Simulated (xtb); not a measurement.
C₂H₄Cl (SMILES [CH2-]CCl), charge -1, singlet, at the geometry of the source list; GFN2-xTB with GBSA(toluene) (xtb).

Here is a job for xtb.
```
$ xtb mol.xyz --gfn 2 --chrg -1 --gbsa toluene --json

# file mol.xyz
7

C     -0.52440100     0.29802200     0.00000000
C      0.98142600     0.13821800     0.00000000
Cl    -1.34795400    -1.28958400     0.00000000
H     -0.86938000     0.83203500     0.88524800
H     -0.86938000     0.83203500    -0.88524800
H      1.31484500    -0.40536400     0.88539800
H      1.31484500    -0.40536400    -0.88539800
```

The log (banner, timings and long lists left out):

```
   ID    Z sym.   atoms
    1    6 C      1, 2
    2   17 Cl     3
    3    1 H      4-7

           -------------------------------------------------
          |                Calculation Setup                |
           -------------------------------------------------

           -------------------------------------------------
          |                 G F N 2 - x T B                 |
           -------------------------------------------------

      * Solvation model:               GBSA
        Solvent                        toluene
        Parameter file                 internal GFN2-xTB/GBSA
        Dielectric constant                7.0000E+00
        Reference state                gsolv [1 M gas/solution]
        Free energy shift                  4.5239E-03 Eh       2.8388E+00 kcal/mol
        Temperature                        2.9815E+02 K
        Density                            8.6700E-01 kg/L
        Solvent mass                       9.2140E+01 g/mol
        Interaction kernel             Still
        Born radius scaling (c1)           1.5686E+00
        Born radii integrator          GBOBC
        Born offset                        0.0000E+00 a0       0.0000E+00 AA
        H-bond correction              false
        Ion screening                  false
        Surface tension                    1.0000E-05 Eh       1.5569E+01 dyn/cm
        Grid points                               230 per atom

          ...................................................
          :                      SETUP                      :
          :.................................................:
          :  # basis functions                  22          :
          :  # atomic orbitals                  21          :
          :  # shells                           11          :
          :  # electrons                        20          :
          :  max. iterations                   250          :
          :  Hamiltonian                  GFN2-xTB          :
          :  restarted?                      false          :
          :  GBSA solvation                   true          :
          :  PC potential                    false          :
          :  electronic temp.          300.0000000     K    :
          :  accuracy                    1.0000000          :
          :  -> integral cutoff          0.2500000E+02      :
          :  -> integral neglect         0.1000000E-07      :
          :  -> SCF convergence          0.1000000E-05 Eh   :
[...]
         :: total energy             -11.066819678289 Eh    ::
[...]
             Fermi-level           -0.1634821 Eh           -4.4486 eV

     #   Z          covCN         q      C6AA      α(0)
     1   6 C        3.712     0.064    19.639     6.333
     2   6 C        2.851    -0.299    36.332     9.879
     3  17 Cl       0.914    -0.419   112.839    16.251
     4   1 H        0.925    -0.035     3.752     3.029
     5   1 H        0.925    -0.035     3.752     3.029
     6   1 H        0.924    -0.137     7.068     4.158
     7   1 H        0.924    -0.137     7.068     4.158

 Mol. C6AA /au·bohr⁶  :        915.004930
 Mol. C8AA /au·bohr⁸  :      24555.872381
 Mol. α(0) /au        :         46.836101

Wiberg/Mayer (AO) data.
largest (>0.10) Wiberg bond orders for each atom

 ---------------------------------------------------------------------------
     #   Z sym  total        # sym  WBO       # sym  WBO       # sym  WBO
 ---------------------------------------------------------------------------
     1   6 C    3.901 --     2 C    1.207     5 H    0.985     4 H    0.985
                             3 Cl   0.719
     2   6 C    3.296 --     1 C    1.207     7 H    0.968     6 H    0.968
                             3 Cl   0.153
     3  17 Cl   0.887 --     1 C    0.719     2 C    0.153
     4   1 H    0.999 --     1 C    0.985
     5   1 H    0.999 --     1 C    0.985
     6   1 H    0.981 --     2 C    0.968
     7   1 H    0.981 --     2 C    0.968
 ---------------------------------------------------------------------------

Topologies differ in total number of bonds
Writing topology from bond orders to xtbtopo.mol

molecular dipole:
                 x           y           z       tot (Debye)
 q only:       -0.117       1.078       0.000
   full:       -0.007       1.182       0.000       3.005
molecular quadrupole (traceless):
                xx          xy          yy          xz          yz          zz
 q only:       -3.676      -3.114       0.445       0.000       0.000       3.231
  q+dip:       -5.355      -9.197      -1.451       0.000       0.000       6.806
   full:       -5.349      -8.676      -1.175       0.000       0.000       6.524

           -------------------------------------------------
          | TOTAL ENERGY              -11.066819678289 Eh   |
          | GRADIENT NORM               0.109776175773 Eh/α |
          | HOMO-LUMO GAP               3.566474433219 eV   |
           -------------------------------------------------

normal termination of xtb
```
